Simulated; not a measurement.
## A reaction path, image by image

CHF3, singlet, from a complex of CF₂ + HF to CHF₃ ([F][CH]([F])[F]); PBE0-D4/def2-SVP. Settings:

```yaml
hamiltonian: {xc: pbe0, dispersion: d4}
neb:
  images: 5
  climbing: true
  max_iterations: 40
  initial_path: idpp
```

First end:

C1  (0.221, -0.425, -0.409)
F2  (-0.057, -1.678, -0.441)
F3  (1.040, -0.211, -1.374)
H4  (-0.437, 0.840, 0.806)
F5  (-0.767, 1.475, 1.418)
(Å)

Second end:

```json
{"atom": "C1", "x (Å)": "-0.0506", "y (Å)": "0.0250", "z (Å)": "-0.0203"}
{"atom": "F2", "x (Å)": "-0.2030", "y (Å)": "-1.2910", "z (Å)": "0.1123"}
{"atom": "F3", "x (Å)": "0.9501", "y (Å)": "0.2515", "z (Å)": "-0.8687"}
{"atom": "H4", "x (Å)": "-0.9730", "y (Å)": "0.4800", "z (Å)": "-0.3889"}
{"atom": "F5", "x (Å)": "0.2766", "y (Å)": "0.5345", "z (Å)": "1.1655"}
```

The ends were relaxed with PBE0-D4 in triple zeta, so they are not quite minima here (largest force components 0.16 and 0.52 eV/Å).

Energies along the converged band: It took 12 iterations. Path lengths are measured after rigid turns and shifts between images are taken out.
```json
{"image": "0", "path length (Å)": "0.00", "energy (eV)": "0.000"}
{"image": "1", "path length (Å)": "0.40", "energy (eV)": "0.017"}
{"image": "2", "path length (Å)": "0.80", "energy (eV)": "0.052"}
{"image": "3", "path length (Å)": "1.20", "energy (eV)": "0.187"}
{"image": "4 (climbing)", "path length (Å)": "1.60", "energy (eV)": "0.608"}
{"image": "5", "path length (Å)": "2.11", "energy (eV)": "-1.140"}
{"image": "6", "path length (Å)": "2.61", "energy (eV)": "-2.850"}
```
Energies count from the first end.

The images between the ends:
Image 1:
```xyz
5
angstrom
C 0.1378 -0.4073 -0.4786
F 0.1016 -1.6645 -0.2367
F 1.1967 -0.1995 -1.1684
H -0.6848 0.8670 0.5582
F -0.7512 1.4045 1.3255
```

Image 2:
```xyz
5
angstrom
C 0.0739 -0.4042 -0.5488
F 0.1519 -1.5807 -0.0446
F 1.2476 -0.1150 -0.9768
H -0.8199 0.8469 0.3679
F -0.6534 1.2530 1.2022
```

Image 3:
```xyz
5
angstrom
C 0.0130 -0.3574 -0.5467
F 0.1030 -1.4707 0.0827
F 1.2044 0.0027 -0.8543
H -0.8155 0.7548 0.2282
F -0.5049 1.0707 1.0901
```

Image 4:
```xyz
5
angstrom
C -0.0183 -0.2392 -0.3977
F 0.0242 -1.4085 0.1178
F 1.1401 0.0842 -0.8315
H -0.7936 0.6073 0.0219
F -0.3524 0.9563 1.0895
```

Image 5:
```xyz
5
angstrom
C -0.0203 -0.0861 -0.1594
F -0.0470 -1.3636 0.1139
F 1.0734 0.1351 -0.8392
H -0.9017 0.5325 -0.2227
F -0.1043 0.7822 1.1072
```

The band counts as converged below 0.05 eV/Å. The run took about 67 s on 2 CPU threads (shared host).
